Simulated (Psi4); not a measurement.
**r2SCAN/cc-pVDZ run of C4H4N2 (pyrazine)**

What is the vertical ionisation energy of C4H4N2 (pyrazine) at r2SCAN/cc-pVDZ? The job is set up through a QCSchema input.

The calculation is run with Psi4 1.11.

1 further run of the same task is left out (set aside as unsound or not needed).

### Step 1. Starting point

C4H4N2 has 10 atoms, charge 0, and is taken as a singlet. SMILES: `c1cnccn1`. Geometry: relaxed at PBE0-D4/def2-TZVP.

Bond lengths: C1–C2 1.388 Å, C2–N3 1.327 Å, N3–C4 1.327 Å, C4–C5 1.388 Å, C1–N6 1.327 Å, C5–N6 1.327 Å, C1–H7 1.086 Å, C2–H8 1.086 Å, C4–H9 1.086 Å, C5–H10 1.086 Å. Some angles: C1–C2–N3 122.0°, C2–C1–N6 122.0°, C2–N3–C4 116.1°, N3–C4–C5 122.0°, C4–C5–N6 122.0°, C1–N6–C5 116.1°, C1–C2–H8 120.8°, N3–C2–H8 117.2°, C2–C1–H7 120.8°, N6–C1–H7 117.2°. 

### Step 2. A single-point energy at r2SCAN/cc-pVDZ

The input, input.json:

```json
{
 "schema_name": "qcschema_input",
 "schema_version": 1,
 "molecule": {
  "schema_name": "qcschema_molecule",
  "schema_version": 2,
  "symbols": ["C", "C", "N", "C", "C", "N", "H", "H", "H", "H"],
  "geometry": [0.90064347, -1.79089345, -1.51215884, -0.94221745, -2.29998567, 0.28459275, -1.83794763, -0.52175338, 1.80790098, -0.86927402, 1.77161824, 1.51310371, 0.9735869, 2.28071046, -0.28345892, 1.86950606, 0.50247818, -1.80676715, 1.60891282, -3.27413948, -2.74142569, -1.71095803, -4.19141254, 0.49548619, -1.57754337, 3.25486428, 2.74237055, 1.74232749, 4.17213734, -0.49454133],
  "molecular_charge": 0,
  "molecular_multiplicity": 1,
  "fix_symmetry": "c1"
 },
 "driver": "energy",
 "model": {
  "method": "r2scan",
  "basis": "cc-pVDZ"
 },
 "keywords": {
  "puream": true,
  "e_convergence": 1e-09,
  "d_convergence": 1e-08,
  "scf_type": "pk",
  "dft_radial_points": 99,
  "dft_spherical_points": 590
 }
}
```

The run is started by

```bash
psi4 --qcschema input.json -n 1 --memory 1600MB
```

stdout:

```text
[...]
  Running in c1 symmetry.
[...]
  Nuclear repulsion =  209.929167630657332
[...]
  Multiplicity = 1
[...]
  Nalpha       = 21
  Nbeta        = 21
[...]
    Number of basis functions: 104
[...]
   @RKS iter   1:  -263.92941970151162   -2.02482e-02   6.40195e-03 ADIIS/DIIS
[...]
   @RKS iter  12:  -264.18654790306346   -1.08002e-12   3.54797e-09 DIIS
[...]
    Orbital Energies [Eh]
    ---------------------
    Doubly Occupied:
       1A    -14.191061     2A    -14.191023     3A    -10.094611
       4A    -10.094604     5A    -10.094211     6A    -10.094204
       7A     -0.958099     8A     -0.883947     9A     -0.751671
      10A     -0.631796    11A     -0.629920    12A     -0.496922
      13A     -0.488318    14A     -0.457889    15A     -0.406916
      16A     -0.406353    17A     -0.358069    18A     -0.315052
      19A     -0.278127    20A     -0.263074    21A     -0.214474
[...]
  @RKS Final Energy:  -264.18654790306346
   => Energetics <=
    Nuclear Repulsion Energy =            209.9291676306573322
    One-Electron Energy =                -771.5651135344986642
    Two-Electron Energy =                 334.3385977377967038
    DFT Exchange-Correlation Energy =     -36.8891997370189131
    Empirical Dispersion Energy =           0.0000000000000000
    VV10 Nonlocal Energy =                  0.0000000000000000
    Total Energy =                       -264.1865479030634560
[...]
 Multipole Moments:
 ------------------------------------------------------------------------------------
     Multipole            Electronic (a.u.)      Nuclear  (a.u.)        Total (a.u.)
 ------------------------------------------------------------------------------------
 L = 1.  Multiply by 2.5417464519 to convert [e a0] to [Debye]
 Dipole X            :          0.0000077           -0.0000658           -0.0000581
 Dipole Y            :         -0.0000380            0.0000000           -0.0000379
 Dipole Z            :          0.0000766           -0.0001219           -0.0000453
 Magnitude           :                                                    0.0000829
[...]
```

The result, in JSON:

```text
{
 "driver": "energy",
 "model": {
  "method": "r2scan",
  "basis": "cc-pVDZ"
 },
 "success": true,
 "return_result": -264.18654790306346,
 "properties": {
  "calcinfo_nbasis": 104,
  "calcinfo_nmo": 104,
  "calcinfo_nalpha": 21,
  "calcinfo_nbeta": 21,
  "calcinfo_natom": 10,
  "nuclear_repulsion_energy": 209.92916763065733,
  "return_energy": -264.18654790306346,
  "scf_one_electron_energy": -771.5651135344987,
  "scf_two_electron_energy": 334.3385977377967,
  "scf_xc_energy": -36.88919973701891,
  "scf_dipole_moment": [-5.813213978944631e-05, -3.7949950415283595e-05, -4.534410426881852e-05],
  "scf_total_energy": -264.18654790306346,
  "scf_iterations": 12
 }
}
```

It took 60 s on 1 thread of Intel Xeon Platinum 8488C (Sapphire Rapids), shared host; peak memory 0.74 GiB.

### Step 3. The doublet cation, same level

The input, input.json:

```json
{
 "schema_name": "qcschema_input",
 "schema_version": 1,
 "molecule": {
  "schema_name": "qcschema_molecule",
  "schema_version": 2,
  "symbols": ["C", "C", "N", "C", "C", "N", "H", "H", "H", "H"],
  "geometry": [0.90064347, -1.79089345, -1.51215884, -0.94221745, -2.29998567, 0.28459275, -1.83794763, -0.52175338, 1.80790098, -0.86927402, 1.77161824, 1.51310371, 0.9735869, 2.28071046, -0.28345892, 1.86950606, 0.50247818, -1.80676715, 1.60891282, -3.27413948, -2.74142569, -1.71095803, -4.19141254, 0.49548619, -1.57754337, 3.25486428, 2.74237055, 1.74232749, 4.17213734, -0.49454133],
  "molecular_charge": 1,
  "molecular_multiplicity": 2,
  "fix_symmetry": "c1",
  "fix_com": true,
  "fix_orientation": true
 },
 "driver": "energy",
 "model": {
  "method": "r2scan",
  "basis": "cc-pVDZ"
 },
 "keywords": {
  "reference": "uks",
  "puream": true,
  "e_convergence": 1e-09,
  "d_convergence": 1e-08,
  "scf_type": "pk",
  "dft_radial_points": 99,
  "dft_spherical_points": 590,
  "maxiter": 100,
  "scf_properties": ["MULLIKEN_CHARGES", "WIBERG_LOWDIN_INDICES", "DIPOLE"]
 }
}
```

The run is started by

```bash
psi4 --qcschema input.json -n 1 --memory 1600MB
```

stdout, shortened:

```text
[...]
  Running in c1 symmetry.
[...]
  Nuclear repulsion =  209.929167630657332
[...]
  Multiplicity = 2
[...]
  Nalpha       = 21
  Nbeta        = 20
[...]
    Number of basis functions: 104
[...]
   @UKS iter   1:  -263.72819688920498    1.80975e-01   4.55356e-03 DIIS/ADIIS
[...]
   @UKS iter  14:  -263.85472981947458   -3.24007e-12   4.11719e-09 DIIS
[...]
   @S^2 Observed:                7.536861168E-01
[...]
  @UKS Final Energy:  -263.85472981947458
   => Energetics <=
    Nuclear Repulsion Energy =            209.9291676306573322
    One-Electron Energy =                -761.0221467885548918
    Two-Electron Energy =                 323.7360574995748834
    DFT Exchange-Correlation Energy =     -36.4978081611518448
    Empirical Dispersion Energy =           0.0000000000000000
    VV10 Nonlocal Energy =                  0.0000000000000000
    Total Energy =                       -263.8547298194745849
[...]
 Multipole Moments:
 ------------------------------------------------------------------------------------
     Multipole            Electronic (a.u.)      Nuclear  (a.u.)        Total (a.u.)
 ------------------------------------------------------------------------------------
 L = 1.  Multiply by 2.5417464519 to convert [e a0] to [Debye]
 Dipole X            :         -0.6444372            0.6600813            0.0156441
 Dipole Y            :          0.3950722           -0.4047793           -0.0097071
 Dipole Z            :         -0.0217959            0.0222987            0.0005028
 Magnitude           :                                                    0.0184179
[...]
  Mulliken Charges: (a.u.)
   Center  Symbol    Alpha    Beta     Spin     Total
       1     C     2.93993  2.91065  0.02927  0.14942
       2     C     2.93993  2.91066  0.02927  0.14941
       3     N     3.71869  3.34318  0.37551 -0.06187
       4     C     2.93991  2.91065  0.02926  0.14944
       5     C     2.93994  2.91067  0.02927  0.14939
       6     N     3.71869  3.34320  0.37549 -0.06190
       7     H     0.45073  0.41775  0.03298  0.13152
       8     H     0.45072  0.41774  0.03298  0.13154
       9     H     0.45073  0.41775  0.03298  0.13152
      10     H     0.45072  0.41774  0.03298  0.13154
[...]
```

The result, in JSON:

```text
{
 "driver": "energy",
 "model": {
  "method": "r2scan",
  "basis": "cc-pVDZ"
 },
 "success": true,
 "return_result": -263.8547298194746,
 "properties": {
  "calcinfo_nbasis": 104,
  "calcinfo_nmo": 104,
  "calcinfo_nalpha": 21,
  "calcinfo_nbeta": 20,
  "calcinfo_natom": 10,
  "nuclear_repulsion_energy": 209.92916763065733,
  "return_energy": -263.8547298194746,
  "scf_one_electron_energy": -761.0221467885549,
  "scf_two_electron_energy": 323.7360574995749,
  "scf_xc_energy": -36.497808161151845,
  "scf_dipole_moment": [0.015644121008348666, -0.00970714216030999, 0.0005028229071518675],
  "scf_total_energy": -263.8547298194746,
  "scf_iterations": 14
 }
}
```

Run time: 98 s. Hardware: 1 thread of Intel Xeon Platinum 8488C (Sapphire Rapids), shared host; peak memory 0.75 GiB.

### Step 4. Results

At r2SCAN/cc-pVDZ:

| quantity | value |
| --- | --- |
| singlet C4H4N2: total energy | -264.18655 Eh |
| singlet C4H4N2: dipole moment | 0.00 D |
| singlet C4H4N2: HOMO energy | -5.84 eV |
| singlet C4H4N2: LUMO energy | -2.15 eV |
| singlet C4H4N2: HOMO–LUMO gap | 3.68 eV |
| doublet cation: total energy | -263.85473 Eh |
| doublet cation: HOMO energy (highest over α and β) | -13.53 eV |
| doublet cation: LUMO energy (lowest over α and β) | -12.21 eV |
| doublet cation: ⟨S²⟩ | 0.754 |
| vertical ionisation energy (to the doublet cation) | 9.029 eV |

**Reading.** Removing an electron at fixed nuclei costs 9.03 eV (871 kJ/mol). The negative HOMO energy of the first species, 5.84 eV, lies 3.19 eV below that difference. Mulliken charges (doublet cation) run from -0.06 on N6 to +0.15 on C4.
